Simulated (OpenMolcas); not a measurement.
**C3H7NO (dimethylformamide) at 6 levels**

Aim: a comparison of 6 runs (HF/STO-3G, HF/3-21G, B2PLYP/6-31G*, BLYP/6-31G*, revPBE/6-31G*, CCSD(T)/6-31G*) of C3H7NO (dimethylformamide). 

Program for the calculation: OpenMolcas 26.06.

### Step 1. Starting point

C3H7NO: 12 atoms, total charge 0, spin state singlet. SMILES: `CN(C)C=O`. The coordinates come from a PBE0-D4/def2-TZVP relaxation. This is one conformer, not always the lowest.

Bond lengths: C1–N2 1.439 Å, N2–C3 1.436 Å, N2–C4 1.353 Å, C4–O5 1.210 Å, C1–H6 1.088 Å, C1–H7 1.095 Å, C1–H8 1.095 Å, C3–H9 1.095 Å, C3–H10 1.091 Å, C3–H11 1.095 Å, C4–H12 1.107 Å. Some angles: C1–N2–C3 118.0°, C1–N2–C4 120.3°, C3–N2–C4 121.7°, N2–C4–O5 125.7°, N2–C1–H6 108.3°, N2–C1–H7 110.7°, N2–C1–H8 110.7°, N2–C3–H9 111.1°, N2–C3–H10 109.6°, N2–C3–H11 111.2°.

### Step 2. Energy and forces at HF/STO-3G (run 1)

The input, coord.xyz:

```xyz
12

C     -1.241570    -0.325000     0.464820
N      0.012870     0.145170    -0.061240
C      1.140280    -0.742280    -0.008870
C      0.110330     1.387660    -0.586990
O     -0.789600     2.192680    -0.668500
H     -1.979020     0.466830     0.346660
H     -1.146260    -0.577460     1.525860
H     -1.577290    -1.217370    -0.073320
H      1.375440    -1.021620     1.023860
H      2.013580    -0.250280    -0.439540
H      0.947230    -1.660410    -0.574230
H      1.134020     1.602090    -0.948530
```

The input, mol.inp:

```
* C3H7NO Hartree-Fock
>>> EXPORT MOLCAS_PRINT=2
&gateway
baslib=$CurrDir
coord=coord.xyz
basis=STO-3G
group=NoSym
&seward
&scf
thresholds=1e-10 1e-07 1e-07 1e-05
prorbitals=0
&alaska
```

The basis set STO-3G is read from a file made from the Basis Set Exchange's data (not shown).

Command:

```sh
export MOLCAS_MEM=1860
pymolcas mol.inp > mol.log
```

Standard output:

```text
--- Start Module: gateway ---
[...]
--- Stop Module: gateway /rc=_RC_ALL_IS_WELL_ ---
[...]
      Basis functions           32
[...]
--- Start Module: scf ---
[...]
       Convergence after  14 Iterations
[...]
::    Total SCF energy                               -243.8441491206
[...]
      Total spin, S                                     0.0000000000
[...]
      Total electronic charge=   40.000000
      Total            charge=   -0.000000
[...]
      Dipole Moment (debye):
      Origin of the operator (angstrom)=   -0.1583    0.5239   -0.1678
                   X=  1.3971E+00               Y= -2.2691E+00               Z=  5.3521E-01           Total=  2.7180E+00
      Quadrupole Moment (debye*angstrom):
[...]
--- Stop Module: scf /rc=_RC_ALL_IS_WELL_ ---
--- Start Module: alaska ---
[...]
 *              Molecular gradients               *
 **************************************************
  Irreducible representation: a
 ------------------------------------------------------------------------------------------
                              X                       Y                       Z
 ------------------------------------------------------------------------------------------
  C1                1.80199940192569E-02    1.06796963255671E-02   -9.13073373148388E-03
  N2                2.09788089099527E-03    3.25116103030876E-02   -1.36771390261409E-02
  C3               -2.10008492074039E-02    1.75269819359967E-02   -1.39433945822431E-03
  C4               -2.32257236713425E-02   -4.81689606491102E-02    2.56233926270881E-02
  O5                1.92248255996095E-02   -1.40611829251416E-02    4.77805442161472E-04
  H6                6.80801665261743E-04    9.52212998247326E-04   -5.67371985761803E-04
  H7                2.42460245628909E-03   -3.46702392980625E-04    1.85184763797119E-03
  H8                1.38664875161920E-03   -1.86857881938707E-03   -1.98124708631919E-03
[...]
--- Stop Module: alaska /rc=_RC_ALL_IS_WELL_ ---
[...]
```

Wall time 2 s (1 thread of Arm Neoverse V2, shared host); peak memory 0.37 GiB.

### Step 3. Energy and gradient at HF/3-21G (run 2)

The input, mol.input:

```
&GATEWAY
BasLib=$CurrDir
Coord
12
angstrom
C       -1.241570      -0.325000       0.464820
N        0.012870       0.145170      -0.061240
C        1.140280      -0.742280      -0.008870
C        0.110330       1.387660      -0.586990
O       -0.789600       2.192680      -0.668500
H       -1.979020       0.466830       0.346660
H       -1.146260      -0.577460       1.525860
H       -1.577290      -1.217370      -0.073320
H        1.375440      -1.021620       1.023860
H        2.013580      -0.250280      -0.439540
H        0.947230      -1.660410      -0.574230
H        1.134020       1.602090      -0.948530
Basis=3-21G
Group=NoSym
&SEWARD
&SCF
Thresholds=1e-10 1e-07 1e-07 1e-05
PrOrbitals=1 2
&ALASKA
```

The basis set 3-21G is read from a file made from the Basis Set Exchange's data (not shown).

Command:

```sh
export MOLCAS_MEM=1860
pymolcas mol.input > mol.log
```

Standard output:

```text
--- Start Module: gateway ---
[...]
--- Stop Module: gateway /rc=_RC_ALL_IS_WELL_ ---
[...]
      Basis functions           59
[...]
--- Start Module: scf ---
[...]
       Convergence after  14 Iterations
[...]
::    Total SCF energy                               -245.6130031664
[...]
      Total spin, S                                     0.0000000000
[...]
      Total electronic charge=   40.000000
      Total            charge=   -0.000000
[...]
      Dipole Moment (debye):
      Origin of the operator (angstrom)=   -0.1583    0.5239   -0.1678
                   X=  2.1587E+00               Y= -3.3132E+00               Z=  7.4994E-01           Total=  4.0249E+00
      Quadrupole Moment (debye*angstrom):
[...]
--- Stop Module: scf /rc=_RC_ALL_IS_WELL_ ---
[...]
--- Start Module: alaska ---
[...]
 *              Molecular gradients               *
 **************************************************
  Irreducible representation: a
 ------------------------------------------------------------------------------------------
                              X                       Y                       Z
 ------------------------------------------------------------------------------------------
  C1                1.70703233899090E-02    5.19695524290942E-03   -6.69495742378645E-03
  N2               -2.65116232555385E-03   -1.02259941339424E-02    4.84079708681118E-03
  C3               -1.39688227154666E-02    1.12962381500217E-02   -7.95174670020382E-04
  C4               -1.73024678088387E-02    1.15086355596317E-03    4.18097260486827E-03
  O5                4.68544001121884E-03   -4.75290188941990E-03    6.49207157335852E-04
  H6               -4.34709771939223E-03    5.63978974355073E-03   -1.08471783318020E-03
  H7                9.44141550445143E-04   -1.48334397925975E-03    6.11064636009528E-03
  H8               -1.58487100783855E-03   -5.21867728670111E-03   -3.24566977493257E-03
[...]
--- Stop Module: alaska /rc=_RC_ALL_IS_WELL_ ---
[...]
```

Run time: 2.7 s. Hardware: 1 thread of Arm Neoverse V2, shared host; peak memory 0.39 GiB.

Runs 3 to 4 aren't shown in full; the table further down has their settings and results.

### Step 4. Energy and forces at revPBE/6-31G(d) (spherical functions) (run 5)

The input, job.inp:

```
&GATEWAY
BASLIB = $CurrDir
COORD
12
angstrom
C       -1.241570      -0.325000       0.464820
N        0.012870       0.145170      -0.061240
C        1.140280      -0.742280      -0.008870
C        0.110330       1.387660      -0.586990
O       -0.789600       2.192680      -0.668500
H       -1.979020       0.466830       0.346660
H       -1.146260      -0.577460       1.525860
H       -1.577290      -1.217370      -0.073320
H        1.375440      -1.021620       1.023860
H        2.013580      -0.250280      -0.439540
H        0.947230      -1.660410      -0.574230
H        1.134020       1.602090      -0.948530
BASIS = 6-31Gs
GROUP = NoSym
&SEWARD
GRIDINPUT
Grid=UltraFine
End of Grid
&SCF
KSDFT = revPBE
THRESHOLDS = 1e-10 1e-07 1e-07 1e-05
PRORBITALS = 1 2
&ALASKA
```

The basis set 6-31G* is read from a file made from the Basis Set Exchange's data (not shown).

Command:

```sh
export MOLCAS_MEM=1860
pymolcas job.inp > job.log
```

Standard output:

```text
--- Start Module: gateway ---
[...]
--- Stop Module: gateway /rc=_RC_ALL_IS_WELL_ ---
[...]
      Basis functions           84
[...]
--- Start Module: scf ---
[...]
       Convergence after  17 Iterations
[...]
::    Total KS-DFT energy                            -248.4294754590
[...]
      Total spin, S                                     0.0000000000
[...]
      Total electronic charge=   40.000000
      Total            charge=   -0.000000
[...]
      Dipole Moment (debye):
      Origin of the operator (angstrom)=   -0.1583    0.5239   -0.1678
                   X=  1.5931E+00               Y= -3.1818E+00               Z=  8.4952E-01           Total=  3.6583E+00
      Quadrupole Moment (debye*angstrom):
[...]
--- Stop Module: scf /rc=_RC_ALL_IS_WELL_ ---
[...]
--- Start Module: alaska ---
[...]
 *              Molecular gradients               *
 **************************************************
  Irreducible representation: a
 ------------------------------------------------------------------------------------------
                              X                       Y                       Z
 ------------------------------------------------------------------------------------------
  C1                4.97380879930898E-03    2.51776053679276E-03   -2.35950561293130E-03
  N2               -1.41294790155599E-03    1.02410785241149E-02   -3.74205987314702E-03
  C3               -3.89863568844095E-03    4.21309553460159E-03   -6.59533495344200E-04
  C4               -1.93908086965688E-02    1.59165914727549E-03    4.57546935103936E-03
  O5                2.84460580641603E-02   -2.71729185794527E-02    3.26772204555148E-03
  H6                4.92116786160279E-03   -5.60280272984182E-03    9.18592739138017E-04
  H7               -1.22823583436515E-04    2.11053350561241E-03   -7.74967666753623E-03
  H8                2.90990519587431E-03    6.62526719612044E-03    3.51330642438796E-03
[...]
--- Stop Module: alaska /rc=_RC_ALL_IS_WELL_ ---
[...]
```

Run time: 47 s. Hardware: 1 thread of Arm Neoverse V2, shared host; peak memory 0.46 GiB.

### Step 5. A single-point energy at CCSD(T)/6-31G(d) (spherical functions) (run 6)

The input, mol.inp:

```
>>> EXPORT MOLCAS_PRINT=2

&gateway
  baslib=$CurrDir
  coord
  12
  angstrom
  C       -1.241570      -0.325000       0.464820
  N        0.012870       0.145170      -0.061240
  C        1.140280      -0.742280      -0.008870
  C        0.110330       1.387660      -0.586990
  O       -0.789600       2.192680      -0.668500
  H       -1.979020       0.466830       0.346660
  H       -1.146260      -0.577460       1.525860
  H       -1.577290      -1.217370      -0.073320
  H        1.375440      -1.021620       1.023860
  H        2.013580      -0.250280      -0.439540
  H        0.947230      -1.660410      -0.574230
  H        1.134020       1.602090      -0.948530
  basis=6-31Gs
  group=NoSym

&seward

&scf
  thresholds=1e-10 1e-07 1e-07 1e-05
  prorbitals=1 1

&rasscf
  fileorb=$Project.ScfOrb
  spin=1
  nactel=0 0 0
  inactive=20
  ras2=0
  outorbitals=Canonical
  orblisting=Nothing

&motra
  jobiph
  frozen=5

&ccsdt
  cct
  triples=2
  iterations=80
  accuracy=1e-08
  extrapolation=5 4
```

The basis set 6-31G* is read from a file made from the Basis Set Exchange's data (not shown).

Command:

```sh
export MOLCAS_MEM=1860
pymolcas mol.inp > mol.log
```

Standard output:

```text
--- Start Module: gateway ---
[...]
--- Stop Module: gateway /rc=_RC_ALL_IS_WELL_ ---
[...]
      Basis functions           84
[...]
       Convergence after  15 Iterations
[...]
::    Total SCF energy                               -246.9886510919
[...]
      Total spin, S                                     0.0000000000
[...]
      Number of active orbitals                  0
[...]
      Spin quantum number                      0.0
[...]
      Active orbitals                            0
[...]
      Number of CSFs                             1
[...]
      Number of root(s) required                 1
[...]
      Convergence after  4 iterations
[...]
      Natural orbitals and occupation numbers for root  1
      ************************************************************************************************************************
      *                                                    Final results                                                     *
      ************************************************************************************************************************
[...]
::    RASSCF root number  1 Total energy:   -246.98865109
[...]
      Total electronic charge=   40.000000
      Total            charge=   -0.000000
[...]
      Dipole Moment (debye):
      Origin of the operator (angstrom)=   -0.1583    0.5239   -0.1678
                   X=  2.1737E+00               Y= -3.4099E+00               Z=  7.8494E-01           Total=  4.1193E+00
      Quadrupole Moment (debye*angstrom):
[...]
--- Start Module: motra ---
[...]
      *** WARNING: Default frozen orbitals is overwritten by user input.
      *** Default values:   5
[...]
--- Stop Module: motra /rc=_RC_ALL_IS_WELL_ ---
[...]
--- Start Module: ccsdt ---
[...]
      Convergence after                    17  Iterations
      Total energy (diff) :    -247.74718728       0.00000001
[...]
 METHOD                       : CCSD+T(CCSD)+<T3(1)WT1> = CCSD(T)
[...]
       CCSD     =      -247.7471872795647
[...]
--- Stop Module: ccsdt /rc=_RC_ALL_IS_WELL_ ---
[...]
```

It took 79 s on 1 thread of Arm Neoverse V2, shared host; peak memory 0.46 GiB.

### Step 6. The series

```
run                                 level      task  frozen core orbitals  energy (Eh)  dipole moment (D) of the reference  HOMO energy (eV)  LUMO energy (eV)  wall time
  1                             HF/STO-3G  gradient                     –  -243.844149                                2.72             -7.49              9.20        2 s
  2                              HF/3-21G  gradient                     –  -245.613003                                4.02             -9.84              5.77      2.7 s
  3   B2PLYP/6-31G* (spherical functions)    energy                     5  -248.231096                                3.93             -8.02              2.85       28 s
  4     BLYP/6-31G* (spherical functions)  gradient                     –  -248.404047                                3.64             -5.26              0.29       47 s
  5   revPBE/6-31G* (spherical functions)  gradient                     –  -248.429475                                3.66             -5.36              0.21       47 s
  6  CCSD(T)/6-31G* (spherical functions)    energy                     5  -247.770672                                4.12            -10.11              5.58       79 s
```

### Step 7. Summary of results

| quantity | value |
| --- | --- |
| run 6: total energy | -247.77067 Eh |
| run 6: dipole moment (mean-field density) | 4.12 D |
| run 6: HOMO energy (Hartree–Fock orbitals) | -10.11 eV |
| run 6: LUMO energy (Hartree–Fock orbitals) | 5.58 eV |
| run 6: HOMO–LUMO gap (Hartree–Fock orbitals) | 15.69 eV |
| run 6: correlation energy (5 core orbitals frozen) | -782.0 mEh |
| run 6: (T) correction | -23.48 mEh |

What this shows: Over runs 1, 2, 3, 4, 5 the dipole moment (its size) runs from 2.72 D (HF/STO-3G) to 4.02 D (HF/3-21G). Over runs 1, 2, 3, 4, 5 the HOMO–LUMO gap runs from 5.54 eV (BLYP/6-31G*) to 16.69 eV (HF/STO-3G). The two ends differ in method and basis. For B2PLYP the log adds the whole second-order term; the table takes 0.27 of it, as the functional is defined. Totals of different functionals can't be ranked against each other. In run 1 the basis is minimal, so the values are rough. All runs together took 3.4 min, the longest 79 s.
